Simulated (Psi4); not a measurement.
# BCl (SMILES [B]Cl) at wB97M-V/cc-pVTZ (sweep point 3)

What is the vertical singlet–triplet gap of BCl at wB97M-V/cc-pVTZ (sweep point 3)? 

The calculation is run with Psi4 1.11.

### Step 1. The structure to begin with

BCl has 2 atoms, charge 0, and is taken as a singlet. As SMILES, `[B]Cl`. The shape is that of a GFN2-xTB optimisation.

Bond lengths: B1–Cl2 1.579 Å.

### Step 2. A single-point energy at wB97M-V/cc-pVTZ (sweep point 3)

File calc.inp:

```
memory 1600 MB

molecule mol {
  B      0.000000     0.000000     0.000000
  Cl     0.000000     0.000000     1.578530
  units angstrom
  symmetry c1
}

set globals {
  basis cc-pVTZ
  puream true
  scf_type pk
  dft_radial_points 99
  dft_spherical_points 590
}

energy('wb97m-v')
print_variables()
```

Run with:

```console
$ psi4 -i calc.inp -o calc.out -n 1
```

calc.out:

```text
[...]
  Running in c1 symmetry.
[...]
  Nuclear repulsion =   28.494905327709958
[...]
  Multiplicity = 1
[...]
  Nalpha       = 11
  Nbeta        = 11
[...]
    Number of basis functions: 64
[...]
   @RKS iter   1:  -484.95272071217749   -2.53731e-01   2.80099e-03 ADIIS/DIIS
[...]
   @RKS iter   7:  -484.97177665519052   -1.18252e-07   6.34302e-07 DIIS
[...]
    Orbital Energies [Eh]
    ---------------------
    Doubly Occupied:
       1A   -101.947160     2A     -9.711650     3A     -7.411672
       4A     -7.409920     5A     -7.409920     6A     -6.980690
       7A     -1.043452     8A     -0.634680     9A     -0.514662
      10A     -0.514662    11A     -0.337556
[...]
  @RKS Final Energy:  -484.97177665519052
   => Energetics <=
    Nuclear Repulsion Energy =             28.4949053277099580
    One-Electron Energy =                -723.6924724656975059
    Two-Electron Energy =                 234.7697203894202289
    DFT Exchange-Correlation Energy =     -24.6362104418583243
    Empirical Dispersion Energy =           0.0000000000000000
    VV10 Nonlocal Energy =                  0.0922805352350997
    Total Energy =                       -484.9717766551905811
[...]
 Multipole Moments:
 ------------------------------------------------------------------------------------
     Multipole            Electronic (a.u.)      Nuclear  (a.u.)        Total (a.u.)
 ------------------------------------------------------------------------------------
 L = 1.  Multiply by 2.5417464519 to convert [e a0] to [Debye]
 Dipole X            :          0.0000000            0.0000000            0.0000000
 Dipole Y            :          0.0000000            0.0000000            0.0000000
 Dipole Z            :          0.1682246            0.7989079            0.9671325
 Magnitude           :                                                    0.9671325
[...]
```

Run time: 10 s. Hardware: 1 thread of AMD EPYC 9R14 (Zen 4), shared host; peak memory 0.94 GiB.

### Step 3. The triplet at the same level

File bcl.dat:

```
memory 1600 mb

molecule {
  0 3
  B      0.000000     0.000000     0.000000
  Cl     0.000000     0.000000     1.578530
  units angstrom
  symmetry c1
}

set reference uks
set puream true
set scf_type pk
set dft_radial_points 99
set dft_spherical_points 590
set maxiter 150

E, wfn = energy('wb97m-v/cc-pVTZ', return_wfn=True)
```

Run with:

```console
$ psi4 -n 1 bcl.dat bcl.out
```

bcl.out:

```text
[...]
  Running in c1 symmetry.
[...]
  Nuclear repulsion =   28.494905327709958
[...]
  Multiplicity = 3
[...]
  Nalpha       = 12
  Nbeta        = 10
[...]
    Number of basis functions: 64
[...]
   @UKS iter   1:  -484.86286315258081   -1.63873e-01   2.67525e-03 DIIS/ADIIS
[...]
   @UKS iter   8:  -484.87578572961951   -1.02811e-07   6.18970e-07 DIIS
[...]
   @S^2 Observed:                2.004231562E+00
[...]
    Orbital Energies [Eh]
    ---------------------
    Alpha Occupied:
       1A   -101.926332     2A     -9.687481     3A     -7.389834
       4A     -7.386139     5A     -7.384966     6A     -6.986703
       7A     -1.018891     8A     -0.620149     9A     -0.502001
      10A     -0.493746    11A     -0.409292    12A     -0.236174
    Alpha Virtual:
      13A      0.005589    14A      0.140910    15A      0.228617
      16A      0.228844    17A      0.237842    18A      0.261815
      19A      0.396401    20A      0.398164    21A      0.401749
      22A      0.423735    23A      0.424263    24A      0.491883
      25A      0.495718    26A      0.618603    27A      0.620349
[...]
  @UKS Final Energy:  -484.87578572961951
   => Energetics <=
    Nuclear Repulsion Energy =             28.4949053277099580
    One-Electron Energy =                -723.9971717488795093
    Two-Electron Energy =                 235.1826270239632493
    DFT Exchange-Correlation Energy =     -24.6483113522387107
    Empirical Dispersion Energy =           0.0000000000000000
    VV10 Nonlocal Energy =                  0.0921650198254795
    Total Energy =                       -484.8757857296195084
[...]
 Multipole Moments:
 ------------------------------------------------------------------------------------
     Multipole            Electronic (a.u.)      Nuclear  (a.u.)        Total (a.u.)
 ------------------------------------------------------------------------------------
 L = 1.  Multiply by 2.5417464519 to convert [e a0] to [Debye]
 Dipole X            :          0.0000000            0.0000000            0.0000000
 Dipole Y            :          0.0000000            0.0000000            0.0000000
 Dipole Z            :         -0.6402961            0.7989079            0.1586118
 Magnitude           :                                                    0.1586118
[...]
```

Wall time 13 s (1 thread of AMD EPYC 9R14 (Zen 4), shared host); peak memory 0.94 GiB.

### Step 4. What came out

Level: wB97M-V/cc-pVTZ (sweep point 3).

```
                                        quantity          value
                           singlet: total energy  -484.97178 Eh
                          singlet: dipole moment         2.46 D
                            singlet: HOMO energy       -9.19 eV
                            singlet: LUMO energy        0.73 eV
                          singlet: HOMO–LUMO gap        9.91 eV
                           triplet: total energy  -484.87579 Eh
                          triplet: dipole moment         0.40 D
     triplet: HOMO energy (highest over α and β)       -6.43 eV
      triplet: LUMO energy (lowest over α and β)       -1.25 eV
                                   triplet: ⟨S²⟩          2.004
vertical energy of the triplet above the singlet       2.612 eV
```

**Reading.** At this shape the triplet lies 2.61 eV (60 kcal/mol) above the singlet.
